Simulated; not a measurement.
in.yaml

```yaml
crystal:
  periodic: [false, false, false]
  atoms:
    - {symbol: F, position_ang: [-0.011583, -0.283350, 1.365084]}
    - {symbol: Si, position_ang: [-0.012416, 0.362960, -0.087712]}
    - {symbol: O, position_ang: [0.035548, -0.300681, -1.466991]}
basis:
  gaussian: {orbitals: cc-pVDZ, point_charges: [{charge: 1.00, position_ang: [3.253, 0.498, 0.730]}]}
magnetization: {spin_polarized: false, initial_magnetization: 1}
correlation: {method: ccsd_t, electrons: outside_noble_gas}
output: {forces: true}
```

```sh
$ dft run in.yaml --threads 1 --pin off --events-out ev --progress --plain --max-ram 2393MiB
```

Task: Roughly how long does this take on 1 thread of Arm Neoverse V1, shared host, and how much host memory?

Result: 10 s wall and 0.17 GiB.

```
443 factors; integrals over basis functions are off by at most 5.8e-4 eV
mean field evaluation 1: about -12600.3371 eV, gradient 4.3e1 eV
mean field evaluation 2: about -12600.3840 eV, gradient 4.4e1 eV
mean field evaluation 4: about -12604.5982 eV, gradient 7.1e0 eV
mean field evaluation 8: about -12604.7535 eV, gradient 9.9e-1 eV
mean field evaluation 16: about -12604.7881 eV, gradient 2.5e-6 eV
mean field evaluation 32: about -12604.3410 eV, gradient 3.0e0 eV
mean field evaluation 64: about -12603.8228 eV, gradient 1.9e0 eV
mean field evaluation 96: about -12603.3635 eV, gradient 9.1e-1 eV
mean field evaluation 128: about -12603.9227 eV, gradient 5.6e0 eV
mean field evaluation 160: about -12604.3511 eV, gradient 1.7e0 eV
mean field evaluation 192: about -12603.3983 eV, gradient 2.7e-4 eV
mean field -12604.78810204 eV, -463.2174189177 hartree, gradient 6.9e-6 eV, S^2 0.750000; 5 other end points of the search recorded, 0 dependent functions left out
mean field evaluation 224: about -12604.8968 eV, gradient 9.6e-1 eV
mean field evaluation 256: about -12604.8692 eV, gradient 4.1e-1 eV
determinant -12604.78810204 eV, -463.2174189177 hartree, with singles and doubles -12617.46742871 eV, -463.6833755786 hartree
determinant -12603.39832809 eV, -463.1663456671 hartree, with singles and doubles -12615.16890843 eV, -463.5989065161 hartree
7 core orbitals not correlated: weight in the atoms' cores, before any rotation towards them, 1.000 or more for the frozen orbitals, at most 0.000 for the correlated occupied ones
reference -12604.78810204 eV, -463.2174189177 hartree; 9, 8 occupied and 30, 31 virtual orbitals, 443 factors
second order -12.62259226 eV of doubles, -0.05599802 eV of singles
cycle   1  -12.68381868 eV  change   -4.5e-3 eV  update   4.9e-3
cycle   2  -12.68504807 eV  change   -1.2e-3 eV  update   4.0e-3
cycle   3  -12.68684043 eV  change   -1.8e-3 eV  update   2.8e-3
cycle   4  -12.68849846 eV  change   -1.7e-3 eV  update   8.9e-4
cycle   5  -12.68978668 eV  change   -1.3e-3 eV  update   4.7e-4
cycle   6  -12.68940999 eV  change    3.8e-4 eV  update   2.3e-4
cycle   7  -12.68952669 eV  change   -1.2e-4 eV  update   1.4e-4
cycle   8  -12.68929765 eV  change    2.3e-4 eV  update   4.6e-5
cycle   9  -12.68927350 eV  change    2.4e-5 eV  update   2.0e-5
cycle  10  -12.68930695 eV  change   -3.3e-5 eV  update   1.1e-5
cycle  11  -12.68931889 eV  change   -1.2e-5 eV  update   6.1e-6
cycle  12  -12.68931781 eV  change    1.1e-6 eV  update   3.1e-6
cycle  13  -12.68931676 eV  change    1.1e-6 eV  update   1.9e-6
cycle  14  -12.68931500 eV  change    1.8e-6 eV  update   1.3e-6
perturbative correction -0.41622504 eV, -0.0152959880 hartree
the calculation of the forces begins
Total energy: -12617.89364208 eV, -463.6990386309 hartree
Atom 0 at    -0.011583    -0.283350     1.365084 Å, force     0.067990    -0.945347     1.897132 eV/Å
Atom 1 at    -0.012416     0.362960    -0.087712 Å, force    -0.368836     1.881841    -0.286325 eV/Å
Atom 2 at     0.035548    -0.300681    -1.466991 Å, force     0.217411    -0.895699    -1.593032 eV/Å
Dipole moment:    -0.285240     0.248228     0.230977 e Å
```

Forces (eV/Å):
```
F    0.068 -0.945  1.897
Si  -0.369  1.882 -0.286
O    0.217 -0.896 -1.593
```
